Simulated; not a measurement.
A nudged elastic band was laid between two geometries of H6NSi2 (9 atoms, charge -1, multiplicity 1).

Computed with RKS PBE-D4/def2-SVP.

- movable images: 5
- climbing image: yes
- spring: 5.0 eV/Å²
- optimiser: quadratic models (default)
- start path: through a guess of the saddle point
- force threshold: 0.05 eV/Å
- iteration limit: 60
- end points: relaxed

First end point:

```xyz
9
Properties=species:S:1:pos:R:3
N -0.959 0.621 -1.421
Si -0.945 0.865 0.421
Si 0.533 -0.958 0.892
H -1.636 1.264 -1.851
H -0.060 0.805 -1.888
H 0.255 1.870 0.653
H 1.794 -1.191 0.039
H -0.097 -2.353 0.846
H 1.115 -0.923 2.309
```

Last end point:

```xyz
9
Properties=species:S:1:pos:R:3
N -0.913 0.983 -1.364
Si -0.992 1.027 0.500
Si 0.526 -0.825 0.863
H 0.009 0.723 -1.745
H -1.557 0.255 -1.705
H 0.165 2.053 0.719
H 1.791 -0.900 -0.016
H -0.124 -2.166 0.494
H 1.095 -1.150 2.254
```

(1) Which bonds break or form, and what moves?

(2) What energy profile does the band end with?

(3) What is the geometry of the highest image?

(4) What are the harmonic wavenumbers there?

## Answers

(1) No bond is made or broken. The dihedral H4–N1–Si2–H6 goes from -95 to 57°.

(2) The run converged. The highest image is number 3 of 0 to 6, 0.163 eV above the first end and 0.228 eV above the last; the last end lies 0.066 eV below the first. A vibrational analysis at the climbing image gives one clearly imaginary mode, 308i cm⁻¹: a first-order saddle point. Limits of this set-up: an anion without diffuse functions, the dipole of an ion depends on the origin.

```tsv
image	path coordinate (Å)	energy (eV)	dihedral H4–N1–Si2–H6 (°)
0	0.00	0.000	-95
1	0.52	0.031	-75
2	1.03	0.113	-50
3	1.55	0.163	-22
4	2.11	0.095	8
5	2.67	-0.022	36
6	3.24	-0.066	57
```

(3) 
```xyz
9
Properties=species:S:1:pos:R:3
N -1.191 0.787 -1.396
Si -1.060 0.875 0.492
Si 0.536 -0.891 0.849
H -0.731 1.630 -1.776
H -0.611 0.019 -1.767
H 0.173 1.855 0.662
H 1.834 -0.978 0.020
H -0.008 -2.309 0.630
H 1.057 -0.988 2.286
```

(4) 308i, 119, 131, 329, 351, 457, 552, 647, 654, 740, 860, 877, 899, 936, 1499, 1745, 1944, 1994, 2014, 3345, 3436 cm⁻¹.

Time of the run: 3 min on 1 thread of Arm Neoverse V1, on a shared host, peak memory 0.25 GiB.
